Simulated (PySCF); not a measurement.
Compound: C₆H₁₀.
SMILES with atom numbers: `[CH2:1]=[C:2]1[CH2:3][CH:4]([CH3:5])[CH2:6]1` (hydrogens: H7, H8 on C1; H9, H10 on C3; H11 on C4; H12, H13, H14 on C5; H15, H16 on C6)

The same species was optimised twice, with GFN2-xTB and with PBE0-D3(BJ)/def2-SVP (PySCF), and the same property calculations (PySCF, gas phase) were run on both structures.

```tsv
coordinate	GFN2-xTB	PBE0-D3(BJ)/def2-SVP	change
C1=C2 (Å)	1.316	1.330	+0.014
C3–C4 (Å)	1.544	1.552	+0.008
C4–C6 (Å)	1.544	1.552	+0.008
C2–C3 (Å)	1.505	1.512	+0.007
C2–C6 (Å)	1.505	1.512	+0.007
C4–C5 (Å)	1.517	1.512	-0.005
C3–C4–C5 (°)	115.5	118.3	+2.8
C5–C4–C6 (°)	115.6	118.2	+2.6
C3–C2–C6 (°)	92.6	91.7	-0.9
C3–C4–C6 (°)	89.5	88.7	-0.8
C2–C3–C4 (°)	88.9	88.3	-0.6
C2–C6–C4 (°)	88.9	88.3	-0.6
C1–C2–C6 (°)	133.6	134.0	+0.4
C1–C2–C3 (°)	133.8	133.9	+0.1
```

Rotational constants: A = 8649, B = 2460, C = 2157 MHz (GFN2-xTB) against A = 9406, B = 2362, C = 2042 MHz (PBE0-D3(BJ)/def2-SVP). Point groups within 0.08 Å: Cs and Cs. Atoms that the bonding makes alike are paired by their places after alignment.

On the GFN2-xTB structure: lowest singlet, TDDFT (eV) 6.87 [CAM-B3LYP/def2-SVPD]; lowest triplet, Tamm–Dancoff (eV) 4.26 [CAM-B3LYP/def2-SVPD]; isotropic polarisability (au) 70.3 [CAM-B3LYP/def2-SVPD]; HOMO (eV) -8.35 [CAM-B3LYP/def2-SVPD]; LUMO (eV) 1.31 [CAM-B3LYP/def2-SVPD]; dipole (D) 0.65 [CAM-B3LYP/def2-SVPD]; HOMO (eV) -7.01 [PBE0/pcSseg-1]; LUMO (eV) 0.33 [PBE0/pcSseg-1]; dipole (D) 0.61 [PBE0/pcSseg-1]; GIAO shielding of C1 (ppm) 71.6 [PBE0/pcSseg-1]; GIAO shielding of C2 (ppm) 32.7 [PBE0/pcSseg-1]; GIAO shielding of C3/C6 (mean) (ppm) 147.8 [PBE0/pcSseg-1]; GIAO shielding of C4 (ppm) 161.8 [PBE0/pcSseg-1]; GIAO shielding of C5 (ppm) 162.2 [PBE0/pcSseg-1].

**Question.** What do these properties become on the PBE0-D3(BJ)/def2-SVP structure?

**Answer.** 
```json
{"property": "lowest singlet, TDDFT (eV)", "level": "CAM-B3LYP/def2-SVPD", "on GFN2-xTB": "6.87", "on PBE0-D3(BJ)/def2-SVP": "6.84", "change": "-0.03"}
{"property": "lowest triplet, Tamm–Dancoff (eV)", "level": "CAM-B3LYP/def2-SVPD", "on GFN2-xTB": "4.26", "on PBE0-D3(BJ)/def2-SVP": "4.21", "change": "-0.05"}
{"property": "isotropic polarisability (au)", "level": "CAM-B3LYP/def2-SVPD", "on GFN2-xTB": "70.3", "on PBE0-D3(BJ)/def2-SVP": "72.2", "change": "+1.9"}
{"property": "HOMO (eV)", "level": "CAM-B3LYP/def2-SVPD", "on GFN2-xTB": "-8.35", "on PBE0-D3(BJ)/def2-SVP": "-8.32", "change": "+0.03"}
{"property": "LUMO (eV)", "level": "CAM-B3LYP/def2-SVPD", "on GFN2-xTB": "1.31", "on PBE0-D3(BJ)/def2-SVP": "1.33", "change": "+0.02"}
{"property": "dipole (D)", "level": "CAM-B3LYP/def2-SVPD", "on GFN2-xTB": "0.65", "on PBE0-D3(BJ)/def2-SVP": "0.69", "change": "+0.04"}
{"property": "energy, GFN2-xTB geometry as zero (kcal/mol)", "level": "CAM-B3LYP/def2-SVPD", "on GFN2-xTB": "0.0", "on PBE0-D3(BJ)/def2-SVP": "-1.3", "change": "-1.3"}
{"property": "HOMO (eV)", "level": "PBE0/pcSseg-1", "on GFN2-xTB": "-7.01", "on PBE0-D3(BJ)/def2-SVP": "-6.98", "change": "+0.03"}
{"property": "LUMO (eV)", "level": "PBE0/pcSseg-1", "on GFN2-xTB": "0.33", "on PBE0-D3(BJ)/def2-SVP": "0.33", "change": "0.00"}
{"property": "dipole (D)", "level": "PBE0/pcSseg-1", "on GFN2-xTB": "0.61", "on PBE0-D3(BJ)/def2-SVP": "0.67", "change": "+0.06"}
{"property": "energy, GFN2-xTB geometry as zero (kcal/mol)", "level": "PBE0/pcSseg-1", "on GFN2-xTB": "0.0", "on PBE0-D3(BJ)/def2-SVP": "-1.0", "change": "-1.0"}
{"property": "GIAO shielding of C1 (ppm)", "level": "PBE0/pcSseg-1", "on GFN2-xTB": "71.6", "on PBE0-D3(BJ)/def2-SVP": "71.2", "change": "-0.4"}
{"property": "GIAO shielding of C2 (ppm)", "level": "PBE0/pcSseg-1", "on GFN2-xTB": "32.7", "on PBE0-D3(BJ)/def2-SVP": "30.1", "change": "-2.6"}
{"property": "GIAO shielding of C3/C6 (mean) (ppm)", "level": "PBE0/pcSseg-1", "on GFN2-xTB": "147.8", "on PBE0-D3(BJ)/def2-SVP": "143.4", "change": "-4.4"}
{"property": "GIAO shielding of C4 (ppm)", "level": "PBE0/pcSseg-1", "on GFN2-xTB": "161.8", "on PBE0-D3(BJ)/def2-SVP": "157.9", "change": "-3.9"}
{"property": "GIAO shielding of C5 (ppm)", "level": "PBE0/pcSseg-1", "on GFN2-xTB": "162.2", "on PBE0-D3(BJ)/def2-SVP": "160.9", "change": "-1.3"}
```

The heavy atoms differ by 0.169 Å rms after alignment. Among bonds between heavy atoms C1=C2 changes most (+0.014 Å). Changes are differences of the printed values. Neither structure is proved a minimum here.

Wall-clock times with 16 atoms in the input: PBE0/pcSseg-1 NMR shielding (2 runs), 15 to 20 s each; TDDFT CAM-B3LYP/def2-SVPD (2 runs), 32 to 79 s each; PBE0-D3(BJ)/def2-SVP geometry optimisation, 57 s. They ran on one thread (processor not recorded). Each time covers all that its run computed.
